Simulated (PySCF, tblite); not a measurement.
**(methylthio)acetonitrile (C₃H₅NS): isotopologues and vibrational averages**

How do isotopes change the rotational constants and shieldings of (methylthio)acetonitrile (C₃H₅NS) (`CSCC#N`)?

Computed with tblite 0.8.0 (tight binding) and PySCF 2.14.0 (DFT, with response routines of our own); each step states its level. Atoms count from 0 throughout.

### Step 1. The starting structure

10 atoms, charge 0, multiplicity 1; geometry from: force field or distance geometry start.

Bonds of the start (Å): C0–H5 1.11, C0–H6 1.13, C0–H7 1.14, C0–S1 1.73, C2–C3 1.48, C2–H8 1.12, C2–H9 1.12, C3–N4 1.15, S1–C2 1.81.

### Step 2. GFN2-xTB relaxation, lowest of a short conformer search

The job: settings as JSON, then the geometry in Å.

```
{"job": {"xc": "GFN2-xTB", "basis": "xTB", "kind": "relax"}, "charge": 0, "multiplicity": 1}
C     -1.690200     0.076800     0.194500
S     -0.350900    -1.004400     0.401800
C      1.226700    -0.546700    -0.349000
C      1.768100     0.736500     0.161100
N      2.204800     1.677400     0.655000
H     -1.782300     0.395000    -0.868600
H     -2.642000    -0.482200     0.425100
H     -1.628700     1.004500     0.849900
H      1.953100    -1.370200    -0.121800
H      0.977000    -0.468100    -1.438000
```

Started as:

```bash
> OMP_NUM_THREADS=1 python ens_run.py task.json out
```

One launch serves the whole session.

The program printed:

```text
step      E/eV     max force
  0    -409.95273    3.057
  1    -410.22898    1.317
  2    -410.29939    0.526
  3    -410.31806    1.086
  4    -410.32815    1.590
  5    -410.35083    0.371
  6    -410.35920    0.376
  7    -410.36559    0.378
  8    -410.37357    0.330
  9    -410.38251    0.305
 10    -410.39102    0.272
 11    -410.39906    0.335
 12    -410.40789    0.313
 13    -410.41822    0.338
 14    -410.42880    0.264
 15    -410.43724    0.241
 16    -410.44281    0.193
 17    -410.44701    0.199
 18    -410.45101    0.161
 19    -410.45476    0.164
 20    -410.45750    0.133
 21    -410.45914    0.091
 22    -410.46020    0.085
 23    -410.46109    0.084
 24    -410.46223    0.087
 25    -410.46364    0.128
 26    -410.46503    0.115
 27    -410.46615    0.111
 28    -410.46710    0.107
 29    -410.46807    0.089
 30    -410.46898    0.087
 31    -410.46959    0.063
 32    -410.46996    0.064
 33    -410.47031    0.061
 34    -410.47077    0.068
 35    -410.47140    0.087
 36    -410.47214    0.110
 37    -410.47288    0.099
 38    -410.47361    0.069
 39    -410.47445    0.078
 40    -410.47549    0.115
 41    -410.47678    0.147
 42    -410.47823    0.121
 43    -410.47960    0.147
 44    -410.48054    0.197
 45    -410.48139    0.075
 46    -410.48197    0.063
 47    -410.48242    0.074
 48    -410.48253    0.034
 49    -410.48265    0.048
 50    -410.48273    0.046
 51    -410.48282    0.042
 52    -410.48288    0.024
 53    -410.48291    0.013
 54    -410.48292    0.013
 55    -410.48294    0.013
 56    -410.48295    0.009
 57    -410.48296    0.006
 58    -410.48296    0.006
 59    -410.48297    0.009
 60    -410.48297    0.007
 61    -410.48298    0.005
 62    -410.48298    0.005
 63    -410.48298    0.007
 64    -410.48299    0.010
 65    -410.48299    0.012
 66    -410.48301    0.010
 67    -410.48303    0.012
 68    -410.48306    0.013
 69    -410.48309    0.018
 70    -410.48313    0.022
 71    -410.48318    0.021
 72    -410.48322    0.014
 73    -410.48324    0.007
 74    -410.48325    0.003
```

Relaxing gained 0.531 eV and moved the atoms by 0.30 Å on average (rms).

### Step 3. Tight optimisation and Hessian

The job: settings as JSON, then the geometry in Å.

```
{"job": {"xc": "PBE0", "basis": "pcSseg-1", "grid": 2, "temperatures": [100, 500], "kind": "geom"}, "charge": 0, "multiplicity": 1}
C     -1.528663     0.101614     0.148803
S     -0.356893    -1.244235     0.471708
C      1.127115    -0.550323    -0.362188
C      1.510528     0.682112     0.260593
N      1.760874     1.672307     0.774617
H     -1.668096     0.217601    -0.923004
H     -2.464465    -0.188267     0.615359
H     -1.158337     1.020986     0.594027
H      1.913186    -1.297644    -0.250642
H      0.900282    -0.395535    -1.419385
```

The program printed:

```text
step   0  E = -15506.7198685 eV  max force = 1.11119
step   1  E = -15506.7545411 eV  max force = 0.45880
step   2  E = -15506.7577935 eV  max force = 0.16816
step   3  E = -15506.7588917 eV  max force = 0.04028
step   4  E = -15506.7589920 eV  max force = 0.06530
step   5  E = -15506.7590123 eV  max force = 0.00615
step   6  E = -15506.7590175 eV  max force = 0.00405
step   7  E = -15506.7590186 eV  max force = 0.00343
step   8  E = -15506.7590188 eV  max force = 0.00059
step   9  E = -15506.7590188 eV  max force = 0.00059
step  10  E = -15506.7590188 eV  max force = 0.00017
harmonic wavenumbers (cm-1): 82.5 161.2 193.4 273.3 377.3 509.9 716.1 761.5 855.2 959.5 982.0 1011.1 1207.2 1263.4 1353.9 1432.4 1459.4 1473.8 2380.4 3054.7 3070.0 3131.3 3152.0 3168.2
```

It took 12 min on 1 thread of Arm Neoverse N1, shared host; peak memory 0.63 GiB.

### Step 4. Displacements along the modes, parent

The job: settings as JSON, then the geometry in Å.

```
{"job": {"xc": "PBE0", "basis": "pcSseg-1", "grid": 2, "temperatures": [100, 500], "kind": "vib", "mass_numbers": [12, 32, 12, 12, 14, 1, 1, 1, 1, 1]}, "charge": 0, "multiplicity": 1}
C     -1.551070     0.080068     0.143059
S     -0.365372    -1.244128     0.467890
C      1.108088    -0.542079    -0.335268
C      1.565739     0.696735     0.269446
N      1.896380     1.693561     0.745538
H     -1.710560     0.222194    -0.930658
H     -2.494663    -0.232367     0.598930
H     -1.233639     1.019941     0.605814
H      1.894710    -1.299835    -0.250859
H      0.925917    -0.375472    -1.404001
```

The program printed:

```text
mode    cm-1    km/mol   phi_rrr   E(+)/cm-1  E(-)/cm-1
  1     82.53     9.04     -16.2      15.75      16.74
  2    161.16     3.83     -17.0      40.14      41.07
  3    193.41     3.70      13.7      45.86      44.64
  4    273.31     0.87      21.9      50.36      48.81
  5    377.27     0.12      -1.1      69.81      69.82
  6    509.92     0.18       8.1      92.40      91.78
  7    716.05     4.37     137.1     133.95     124.12
  8    761.46     0.72      -2.4     137.07     137.29
  9    855.20     1.19      -3.4     154.70     154.94
 10    959.50     5.31     222.8     181.03     164.93
 11    981.99     4.80       0.4     178.09     178.07
 12   1011.12    11.66      -7.2     182.30     182.85
 13   1207.20     3.57       0.1     217.82     217.88
 14   1263.40     2.55     -58.6     226.08     230.45
 15   1353.87     0.16     107.7     248.01     240.23
 16   1432.43    13.21      68.3     260.46     255.55
 17   1459.36    17.87     -36.7     261.42     264.13
 18   1473.78    16.84     -88.7     262.19     268.61
 19   2380.35     7.45    -614.0     407.29     451.46
 20   3054.69    14.64   -1065.8     513.29     589.95
 21   3070.00     2.78   -1438.0     504.17     607.51
 22   3131.34     1.97    -969.2     532.39     601.98
 23   3152.03     3.29     -64.2     568.02     572.58
 24   3168.25     0.62   -1182.1     531.53     616.40
```

Run time: 12 min. Hardware: 1 thread of Arm Neoverse N1, shared host; peak memory 0.63 GiB.

### Step 5. Displacements along the modes, 13C at atom 3

Changed since step 4:

```diff
@@ -1,2 +1,2 @@
-{"job": {"xc": "PBE0", "basis": "pcSseg-1", "grid": 2, "temperatures": [100, 500], "kind": "vib", "mass_numbers": [12, 32, 12, 12, 14, 1, 1, 1, 1, 1]}, "charge": 0, "multiplicity": 1}
+{"job": {"xc": "PBE0", "basis": "pcSseg-1", "grid": 2, "temperatures": [100, 500], "kind": "vib", "mass_numbers": [12, 32, 12, 13, 14, 1, 1, 1, 1, 1]}, "charge": 0, "multiplicity": 1}
 C     -1.551070     0.080068     0.143059
```

The program printed:

```text
mode    cm-1    km/mol   phi_rrr   E(+)/cm-1  E(-)/cm-1
  1     82.48     9.02      16.2      16.73      15.74
  2    160.95     3.88      16.9      40.68      39.75
  3    193.08     3.66     -13.4      44.94      46.14
  4    272.06     0.88      21.7      50.12      48.58
  5    369.14     0.12      -0.6      68.29      68.27
  6    497.11     0.15       7.5      90.05      89.48
  7    715.02     4.41    -135.7     123.98     133.71
  8    760.40     0.71     -11.1     136.58     137.42
  9    852.72     1.20      -3.9     154.26     154.53
 10    956.06     5.15    -223.4     164.29     180.43
 11    981.95     4.79      -0.1     178.07     178.07
 12   1010.22    11.61       7.5     182.71     182.14
 13   1204.57     3.69       0.2     217.36     217.42
 14   1262.85     2.53      57.9     230.33     226.01
 15   1353.85     0.16     107.7     248.01     240.22
 16   1432.29    13.20     -68.3     255.52     260.43
 17   1459.36    17.85     -36.7     261.42     264.13
 18   1473.78    16.84     -88.7     262.19     268.61
 19   2323.99     7.31     600.4     440.79     397.60
 20   3054.69    14.64   -1065.8     513.29     589.95
 21   3070.00     2.79   -1438.1     504.17     607.51
 22   3131.34     1.97     969.2     601.98     532.39
 23   3152.03     3.29      64.1     572.58     568.02
 24   3168.25     0.62    1182.1     616.40     531.53
```

Run time: 12 min. Hardware: 1 thread of Arm Neoverse N1, shared host; peak memory 0.63 GiB.

### Step 6. Vibrational averages by isotopologue

The job: settings as JSON, then the geometry in Å.

```
{"job": {"xc": "PBE0", "basis": "pcSseg-1", "grid": 2, "temperatures": [100, 500], "kind": "iso"}, "charge": 0, "multiplicity": 1}
C     -1.551070     0.080068     0.143059
S     -0.365372    -1.244128     0.467890
C      1.108088    -0.542079    -0.335268
C      1.565739     0.696735     0.269446
N      1.896380     1.693561     0.745538
H     -1.710560     0.222194    -0.930658
H     -2.494663    -0.232367     0.598930
H     -1.233639     1.019941     0.605814
H      1.894710    -1.299835    -0.250859
H      0.925917    -0.375472    -1.404001
```

The program printed:

```text
parent
  Be/MHz 7834.837 2564.558 2139.328
  B0/MHz 7814.445 2549.07 2124.254
  ZPE/cm-1 16514.8
  <sigma>(0 K)/ppm 161.851 507.168 159.251 63.449 -46.944 28.833 28.819 28.177 27.957 27.870
13C at atom 3
  Be/MHz 7833.068 2534.731 2118.484
  B0/MHz 7812.663 2519.451 2103.597
  ZPE/cm-1 16469.1
  <sigma>(0 K)/ppm 161.853 507.215 159.276 63.482 -46.810 28.833 28.819 28.177 27.958 27.871
```

1 thread of Arm Neoverse N1, shared host; peak memory 0.63 GiB.

Rotational constants (MHz) at equilibrium and in the ground state:

```
 isotopologue                      Be                      B0  zero-point change (cm⁻¹)
       parent  7834.8, 2564.6, 2139.3  7814.4, 2549.1, 2124.3                       0.0
13C at atom 3  7833.1, 2534.7, 2118.5  7812.7, 2519.5, 2103.6                     -45.7
```

Shieldings of the first species (ppm): at equilibrium, the vibrational parts at 0 K, and the averages:

```csv
atom,equilibrium,anharmonic,harmonic,0 K,100 K,500 K
C0,166.01,0.82,-4.98,161.85,161.75,160.50
S1,534.74,-4.76,-22.81,507.17,507.30,504.22
C2,163.06,-0.64,-3.17,159.25,159.22,158.27
C3,64.94,0.45,-1.94,63.45,63.41,62.73
N4,-41.20,1.01,-6.75,-46.94,-47.07,-50.34
H5,29.47,0.16,-0.79,28.83,28.83,28.76
H6,29.47,0.21,-0.86,28.82,28.81,28.71
H7,28.82,0.19,-0.82,28.18,28.18,28.15
H8,28.62,-0.09,-0.57,27.96,27.95,27.85
H9,28.51,-0.12,-0.53,27.87,27.87,27.85
```

Isotope effects on the shieldings at 0 K (ppb; positive means more shielded):

| atom | 13C at atom 3 |
| --- | --- |
| C0 | 2 |
| S1 | 48 |
| C2 | 25 |
| C3 | 33 |
| N4 | 134 |
| H5 | 0 |
| H6 | 0 |
| H7 | 0 |
| H8 | 1 |
| H9 | 1 |

### Step 7. Displacements along the modes

Changed since step 5:

```diff
@@ -1,2 +1,2 @@
-{"job": {"xc": "PBE0", "basis": "pcSseg-1", "grid": 2, "temperatures": [100, 500], "kind": "vib", "mass_numbers": [12, 32, 12, 13, 14, 1, 1, 1, 1, 1]}, "charge": 0, "multiplicity": 1}
+{"job": {"xc": "PBE0", "basis": "pcSseg-1", "grid": 2, "temperatures": [100, 500], "delta": 2.5, "kind": "vib", "mass_numbers": [12, 32, 12, 12, 14, 1, 1, 1, 1, 1]}, "charge": 0, "multiplicity": 1}
 C     -1.551070     0.080068     0.143059
```

The program printed:

```text
mode    cm-1    km/mol   phi_rrr   E(+)/cm-1  E(-)/cm-1
  1     82.53     8.81     -22.0     600.32     704.40
  2    161.16     3.71     -13.9    3309.65    3383.47
  3    193.41     3.32      18.6    3211.69    3113.39
  4    273.31     0.84      24.6    1026.99     903.76
  5    377.27     0.08      -1.8    1691.19    1699.38
  6    509.92     0.14       9.8    1702.07    1655.23
  7    716.05     4.42     140.3    2646.46    1922.51
  8    761.46     0.53      -3.1    2410.94    2425.76
  9    855.20     1.18      -2.1    2901.39    2915.71
 10    959.50     5.48     229.2    3671.05    2491.61
 11    981.99     4.43       1.3    3421.40    3415.62
 12   1011.12    11.21      -1.9    3310.02    3330.74
 13   1207.20     3.53       1.2    3912.36    3908.91
 14   1263.40     1.45     -44.6    4031.73    4294.18
 15   1353.87     0.16      94.8    4598.52    4078.41
 16   1432.43    16.74      52.8    4658.42    4351.99
 17   1459.36    19.99     -32.4    4486.89    4663.72
 18   1473.78    18.18     -79.4    4412.95    4846.09
 19   2380.35     7.70    -634.4    6088.19    9346.74
 20   3054.69    14.71   -1115.3    7238.06   12934.57
 21   3070.00     3.31   -1575.2    6679.01   14567.38
 22   3131.34     1.85   -1100.7    8192.05   13621.23
 23   3152.03     3.19     -72.3   10577.84   10935.26
 24   3168.25     0.59   -1341.2    7739.36   14357.05
```

Wall time 12 min (1 thread of Arm Neoverse N1, shared host); peak memory 0.63 GiB.

This input is unsound on purpose: displacement step far too large, higher-order terms enter.

### Step 8. Displacements along the modes

Changed since step 7:

```diff
@@ -1,2 +1,2 @@
-{"job": {"xc": "PBE0", "basis": "pcSseg-1", "grid": 2, "temperatures": [100, 500], "delta": 2.5, "kind": "vib", "mass_numbers": [12, 32, 12, 12, 14, 1, 1, 1, 1, 1]}, "charge": 0, "multiplicity": 1}
+{"job": {"xc": "PBE0", "basis": "pcSseg-1", "grid": 2, "temperatures": [100, 500], "delta": 2.5, "kind": "vib", "mass_numbers": [12, 32, 12, 13, 14, 1, 1, 1, 1, 1]}, "charge": 0, "multiplicity": 1}
 C     -1.551070     0.080068     0.143059
```

The program printed:

```text
mode    cm-1    km/mol   phi_rrr   E(+)/cm-1  E(-)/cm-1
  1     82.48     8.80      22.0     703.50     599.31
  2    160.95     3.76      13.9    3306.27    3232.56
  3    193.08     3.27     -18.4    3189.68    3286.58
  4    272.06     0.85      24.4    1022.13     899.76
  5    369.14     0.08      -1.4    1649.07    1654.98
  6    497.11     0.12       8.9    1654.56    1611.54
  7    715.02     4.46    -138.7    1922.02    2638.16
  8    760.40     0.53     -11.9    2385.59    2446.06
  9    852.72     1.20      -2.5    2897.66    2914.00
 10    956.06     5.32    -229.8    2479.74    3662.33
 11    981.95     4.43      -1.1    3416.15    3420.84
 12   1010.22    11.16       2.0    3332.05    3310.43
 13   1204.57     3.64       1.2    3907.65    3904.00
 14   1262.85     1.43      44.0    4291.90    4032.95
 15   1353.85     0.16      94.8    4598.58    4078.36
 16   1432.29    16.74     -52.7    4351.62    4657.96
 17   1459.36    19.97     -32.4    4486.84    4663.75
 18   1473.78    18.19     -79.4    4412.95    4846.08
 19   2323.99     7.54     620.0    9123.13    5937.75
 20   3054.69    14.71   -1115.3    7238.06   12934.56
 21   3070.00     3.31   -1575.2    6678.97   14567.42
 22   3131.34     1.85    1100.7   13621.23    8192.05
 23   3152.03     3.19      72.3   10935.26   10577.85
 24   3168.25     0.59    1341.2   14357.06    7739.36
```

Wall time 12 min (1 thread of Arm Neoverse N1, shared host); peak memory 0.63 GiB.

This input is unsound on purpose: displacement step far too large, higher-order terms enter.

### Step 9. Vibrational averages by isotopologue, second settings

Changed since step 6:

```diff
@@ -1,2 +1,2 @@
-{"job": {"xc": "PBE0", "basis": "pcSseg-1", "grid": 2, "temperatures": [100, 500], "kind": "iso"}, "charge": 0, "multiplicity": 1}
+{"job": {"xc": "PBE0", "basis": "pcSseg-1", "grid": 2, "temperatures": [100, 500], "delta": 2.5, "kind": "iso"}, "charge": 0, "multiplicity": 1}
 C     -1.551070     0.080068     0.143059
```

The program printed:

```text
parent
  Be/MHz 7834.837 2564.558 2139.328
  B0/MHz 7823.173 2541.474 2121.413
  ZPE/cm-1 16514.8
  <sigma>(0 K)/ppm 160.757 505.886 158.873 63.308 -47.304 28.721 28.695 28.078 27.892 27.811
13C at atom 3
  Be/MHz 7833.068 2534.731 2118.484
  B0/MHz 7821.557 2511.947 2100.768
  ZPE/cm-1 16469.1
  <sigma>(0 K)/ppm 160.759 505.936 158.896 63.345 -47.158 28.721 28.695 28.078 27.893 27.811
```

Run time: 24 min. Hardware: 1 thread of Arm Neoverse N1, shared host; peak memory 0.63 GiB. This counts the runs that the step sums up.

These settings are unsound on purpose: displacement step far too large, higher-order terms enter. The values are not to be used.

Rotational constants (MHz) at equilibrium and in the ground state:

```
 isotopologue                      Be                      B0  zero-point change (cm⁻¹)
       parent  7834.8, 2564.6, 2139.3  7823.2, 2541.5, 2121.4                       0.0
13C at atom 3  7833.1, 2534.7, 2118.5  7821.6, 2511.9, 2100.8                     -45.7
```

Shieldings of the first species (ppm): at equilibrium, the vibrational parts at 0 K, and the averages:

```csv
atom,equilibrium,anharmonic,harmonic,0 K,100 K,500 K
C0,166.01,-0.22,-5.04,160.76,160.50,156.91
S1,534.74,-6.07,-22.78,505.89,505.63,498.04
C2,163.06,-1.01,-3.18,158.87,158.82,157.63
C3,64.94,0.34,-1.97,63.31,63.25,62.30
N4,-41.20,0.79,-6.89,-47.30,-47.46,-51.25
H5,29.47,-0.02,-0.73,28.72,28.71,28.44
H6,29.47,0.00,-0.78,28.69,28.68,28.37
H7,28.82,0.03,-0.76,28.08,28.07,27.87
H8,28.62,-0.18,-0.55,27.89,27.88,27.77
H9,28.51,-0.20,-0.50,27.81,27.81,27.78
```

Isotope effects on the shieldings at 0 K (ppb; positive means more shielded):

```
atom  13C at atom 3
  C0              1
  S1             50
  C2             24
  C3             37
  N4            146
  H5              0
  H6              0
  H7              0
  H8              1
  H9              1
```

### Step 10. Results

```
                  quantity                       value
               point group                          C1
   B0 of the first species  7814.4, 2549.1, 2124.3 MHz
         zero-point energy                  16515 cm⁻¹
zero-point change of σ(S1)                  -27.57 ppm
```

Zero-point motion changes the shielding of S1 most, by -27.57 ppm. The largest secondary isotope effect is 134 ppb on N4, 1 bond from the change (13C at atom 3). The job flags a low mode; perturbation theory is less sure for low modes. Internal rotors are held in one well.
